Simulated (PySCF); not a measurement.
Species: C₃H₆N (charge +1).
Cartesian coordinates in Å at the GFN2-xTB level; atoms count from 1:
```xyz
10
C3H6N angstrom
C      2.2400    0.0739    0.1866
C      1.0883   -0.2508    0.1870
C     -0.3071   -0.6371    0.1840
N     -1.1557    0.5122   -0.2858
H      3.2569    0.3408    0.1936
H     -0.6174   -0.9203    1.1934
H     -0.4557   -1.4871   -0.4871
H     -2.1528    0.2613   -0.2957
H     -0.8690    0.7906   -1.2347
H     -1.0186    1.3211    0.3361
```

The closed-shell SCF was solved with PySCF and density fitting under several settings on one GFN2-xTB geometry (grid level 2 and gas phase unless stated).

| settings | basis functions | SCF cycles | E (Eh) | HOMO (eV) | LUMO (eV) |
| --- | --- | --- | --- | --- | --- |
| PBE0/pcSseg-1 | 98 | 14 | -172.1164 | -12.82 | -5.28 |
| CAM-B3LYP/6-31G-J, start guess atom | 72 | 10 | -172.2426 | -13.99 | -3.79 |
| OPBE/IGLO-III | 200 | 15 | -172.3480 | -11.55 | -6.25 |

Estimate the rows for these settings: (1) PBE0/def2-SVPD, fitting basis def2-universal-jkfit; (2) LDA/pcSseg-1.

```csv
settings,basis functions,SCF cycles,E (Eh),HOMO (eV),LUMO (eV)
"PBE0/def2-SVPD, fitting basis def2-universal-jkfit",128,10,-172.0228,-12.81,-5.31
LDA/pcSseg-1,98,14,-170.7728,-11.73,-6.36
```

Over all rows, what range does the HOMO–LUMO gap span?

From 5.30 eV (OPBE/IGLO-III) to 10.20 eV (CAM-B3LYP/6-31G-J, start guess atom). The functional of the narrowest has no exact exchange, that of the widest range-separated exact exchange.

Compare two rows with the functional PBE0: PBE0/def2-SVPD, fitting basis def2-universal-jkfit and PBE0/pcSseg-1. Which energy is lower, and by how much?

PBE0/pcSseg-1 (98 functions) lies 0.0936 Eh or 59 kcal/mol below PBE0/def2-SVPD, fitting basis def2-universal-jkfit (128 functions). The smaller set gives the lower energy; the two sets aren't nested, so the variational bound doesn't order them by size.

Cycle counts include a coarse-grid stage where the run had one.

Wall-clock times with 10 atoms in the input: CAM-B3LYP/6-31G-J NMR shielding, 4.8 s; LDA/pcSseg-1 NMR shielding, 6.2 s; PBE0/def2-SVPD indirect spin-spin coupling, 6.9 s; PBE0/pcSseg-1 NMR shielding, 16 s; OPBE/IGLO-III NMR shielding, 18 s. They ran on one thread of Intel Xeon Platinum 8488C (where recorded). The times give a sense of scale, and aren't a controlled comparison. Some hosts were shared with other jobs, which can slow a run.
